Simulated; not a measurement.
The input, for the program:

```yaml
crystal:
  periodic: [false, false, false]
  atoms:
    - {symbol: As, position_ang: [0.000000, 0.000000, 0.000000]}
    - {symbol: H, position_ang: [0.000000, 0.000000, -1.511388]}
    - {symbol: H, position_ang: [0.000000, 0.000000, 1.511388]}
basis:
  gaussian: {orbitals: cc-pVDZ, fitting: {mean_field: def2-universal-jkfit}}
total_charge: 1
magnetization: {spin_polarized: true, initial_magnetization: 2}
hamiltonian: {xc: {name: B3LYP}}
correlation: {method: bccd, electrons: valence, diis_vectors: 4}
accuracy: high
output: {forces: true}
```

```sh
$ dft run in.yaml --threads 1 --pin off --events-out ev --progress --plain --max-ram 2393MiB
```

Output:

```
302 factors; integrals over basis functions are off by at most 3.8e-1 eV
mean field evaluation 1: about -60861.5442 eV, gradient 7.2e0 eV
mean field evaluation 2: about -60861.5430 eV, gradient 7.2e0 eV
mean field evaluation 4: about -60861.9575 eV, gradient 4.2e-1 eV
mean field evaluation 8: about -60861.9599 eV, gradient 1.7e-3 eV
mean field evaluation 16: about -60861.9599 eV, gradient 8.8e-9 eV
mean field -60861.95988522 eV, -2236.6357720637 hartree, gradient 8.8e-9 eV, S^2 2.010485; 0 other end points of the search recorded, 0 dependent functions left out
9 core orbitals not correlated: weight in the atoms' cores, before any rotation towards them, 1.000 or more for the frozen orbitals, at most 0.000 for the correlated occupied ones
reference -60815.36054972 eV, -2234.9232780704 hartree; 9, 7 occupied and 19, 21 virtual orbitals, 302 factors
second order -2.77530436 eV of doubles, -0.23900766 eV of singles
cycle   1  -3.30200194 eV  change   -2.9e-1 eV  update   4.8e-2
cycle   2  -3.43930415 eV  change   -1.4e-1 eV  update   1.8e-2
cycle   3  -3.46363649 eV  change   -2.4e-2 eV  update   7.5e-3
cycle   4  -3.46910546 eV  change   -5.5e-3 eV  update   3.1e-3
cycle   5  -3.46966577 eV  change   -5.6e-4 eV  update   1.0e-3
cycle   6  -3.46984266 eV  change   -1.8e-4 eV  update   2.6e-4
cycle   7  -3.46991827 eV  change   -7.6e-5 eV  update   8.0e-5
cycle   8  -3.46992032 eV  change   -2.0e-6 eV  update   3.0e-5
cycle   9  -3.46992681 eV  change   -6.5e-6 eV  update   9.3e-6
cycle  10  -3.46991964 eV  change    7.2e-6 eV  update   2.9e-6
cycle  11  -3.46991920 eV  change    4.3e-7 eV  update   1.0e-6
cycle  12  -3.46991823 eV  change    9.7e-7 eV  update   3.4e-7
cycle  13  -3.46991799 eV  change    2.4e-7 eV  update   1.1e-7
cycle  14  -3.46991792 eV  change    7.1e-8 eV  update   4.2e-8
cycle  15  -3.46991793 eV  change   -7.1e-9 eV  update   2.1e-8
cycle  16  -3.46991794 eV  change   -1.0e-8 eV  update   1.3e-8
cycle  17  -3.46991785 eV  change    9.3e-8 eV  update   2.8e-8
cycle  18  -3.46991784 eV  change    1.2e-8 eV  update   9.3e-9
cycle  19  -3.46991783 eV  change    1.6e-9 eV  update   3.0e-9
cycle  20  -3.46991783 eV  change    1.3e-9 eV  update   1.2e-9
cycle  21  -3.46991783 eV  change   9.5e-10 eV  update  3.9e-10
the calculation of the forces begins
Total energy: -60818.83046756 eV, -2235.0507951987 hartree
Atom 0 at     0.000000     0.000000     0.000000 Å, force    -0.000000     0.000000    -0.000000 eV/Å
Atom 1 at     0.000000     0.000000    -1.511388 Å, force     0.000000     0.000000     0.269623 eV/Å
Atom 2 at     0.000000     0.000000     1.511388 Å, force     0.000000     0.000000    -0.269623 eV/Å
Dipole moment:     0.000000     0.000000     0.000000 e Å
```

Forces (eV/Å):
```
As   0.000  0.000  0.000
H    0.000  0.000  0.270
H    0.000  0.000 -0.270
```

Ran on 1 thread of Arm Neoverse V2, shared host: 5.5 s wall, 0.15 GiB peak host memory.
